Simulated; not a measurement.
in.yaml

```yaml
crystal:
  periodic: [false, false, false]
  atoms:
    - {symbol: B, position_ang: [0.000000, 0.000000, 2.566880]}
    - {symbol: N, position_ang: [0.000000, 0.000000, -0.787120]}
    - {symbol: H, position_ang: [0.000000, 0.000000, -1.779759]}
basis:
  gaussian: {orbitals: 6-31G, occupation: {up: {"A1": 5, "B1": 1, "B2": 1}, down: {"A1": 5, "B2": 1}}}
magnetization: {spin_polarized: false, initial_magnetization: 1}
correlation: {method: fci, electrons: outside_noble_gas}
```

```sh
$ dft run in.yaml --threads 1 --pin off --events-out ev --progress --plain --max-ram 2393MiB
```

(1) Roughly how long does this take on 1 thread of Arm Neoverse V2, shared host, and how much host memory?

```
441 factors; integrals over basis functions are off by at most 3.2e-8 eV
mean field evaluation 1: about -2154.4506 eV, gradient 2.9e1 eV
mean field evaluation 2: about -2157.1619 eV, gradient 7.0e0 eV
mean field evaluation 4: about -2157.5765 eV, gradient 6.1e-2 eV
mean field evaluation 8: about -2157.5777 eV, gradient 2.1e-6 eV
mean field -2157.57773924 eV, -79.2895194583 hartree, gradient 2.4e-6 eV, S^2 0.750000; 0 other end points of the search recorded, 0 dependent functions left out
mean field evaluation 16: about -2157.6172 eV, gradient 3.3e0 eV
unrestricted determinant -2162.29777243 eV, -79.4629774787 hartree, S^2 1.7623
2 core orbitals not correlated: weight in the atoms' cores, before any rotation towards them, 1.000 or more for the frozen orbitals, at most 0.000 for the correlated occupied ones
reference -2157.57773924 eV, -79.2895194583 hartree; 5, 4 occupied and 13, 14 virtual orbitals, 441 factors
state -2165.30757399 eV, -79.5735856459 hartree
Total energy: -2165.30757399 eV, -79.5735856459 hartree
```

Answers

(1) 44 s wall and 0.75 GiB.
